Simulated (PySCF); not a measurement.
A species of formula C6H5Cl has this rotational fingerprint, computed with PBE0/def2-SVPD in PySCF (dipole) on a GFN2-xTB geometry, gas phase:

* Rotational constants: A = 5758, B = 1591, C = 1246 MHz
* Dipole components: |μa| = 1.79 D, |μb| = 0.00 D, |μc| = 0.00 D
* Inertial defect: 0.00 u·Å²
* κ: -0.85

Task: Which candidate fits, each taken in the one conformer that was computed?
A. `Clc1ccccc1`
B. `ClC1[C@@H]2[C@@H](C=C2)C=1`
C. `[CH:1]#[C:2][C:3]#[C:4][CH2:5][CH2:6][Cl:7]` with C4–C5–C6–Cl7 180°

Result: A. It is Clc1ccccc1, an asymmetric top, point group C2v. The candidates at the same level (rigid rotor, commonest isotopes):

```
                 SMILES  A (MHz)  B (MHz)  C (MHz)  μa (D)  μb (D)  μc (D)  Δ (u·Å²)  point group                        rotor
             Clc1ccccc1     5758     1591     1246    1.79    0.00    0.00      0.00          C2v               asymmetric top
ClC1=C[C@@H]2C=C[C@H]12     5878     1598     1402    1.59    0.34    0.13    -41.60           C1  near-prolate asymmetric top
             C#CC#CCCCl    19928    596.7    583.6    1.15    0.14    0.00     -6.37           Cs  near-prolate asymmetric top
```

`C#CC#CCCCl` has A 246 % too high; `ClC1=C[C@@H]2C=C[C@H]12` has C 12 % too high. In the right answer the symmetry axis of this C2v structure is a, so μb and μc vanish by symmetry. No structure here is proved a minimum.

Timing: 3 timed runs behind this (TDDFT PBE0/def2-SVPD; inputs of 12 atoms) needed 22 to 28 s of wall time each, on one thread of Arm Neoverse V1 (where recorded). Some hosts were shared with other jobs, which can slow a run.
